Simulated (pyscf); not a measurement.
Optimised with ωB97X-D3(BJ)/def2-SVPD in PySCF.

### Question
H₂C=O (SMILES C=O) + H₃C–CH₃ (SMILES CC) + HO⁻ (SMILES [OH-]) -> H₃C–O⁻ (SMILES C[O-]) + H₃C–CH₂–OH (SMILES CCO)
Surface: singlet. Broken: C–H. Formed: C–H, C–O. Give ΔE‡ and ΔE from ωB97M-D3(BJ)/def2-TZVPD, relative to the separated reactants.

### Answer
ΔE‡ = 27.2 kcal/mol, ΔE = -10.6 kcal/mol. Zero-point energy shifts the barrier by +1.6 kcal/mol. It is a substitution at carbon coupled to a hydride transfer: hydroxide bonds to a carbon of ethane, and the hydride displaced there moves to the carbon of formaldehyde. The imaginary mode is 955i cm⁻¹. On the reactant side the descent ends in a bound adduct (not fully relaxed), 12.9 kcal/mol under the separated species and 40.8 kcal/mol under the saddle at ωB97X-D3(BJ)/def2-TZVPD. On the product side the descent ends in a complex (not fully relaxed), 5.7 kcal/mol under the separated species and 45.4 kcal/mol under the saddle at ωB97X-D3(BJ)/def2-TZVPD. This is the saddle that the search found; another between the same sides may lie lower.
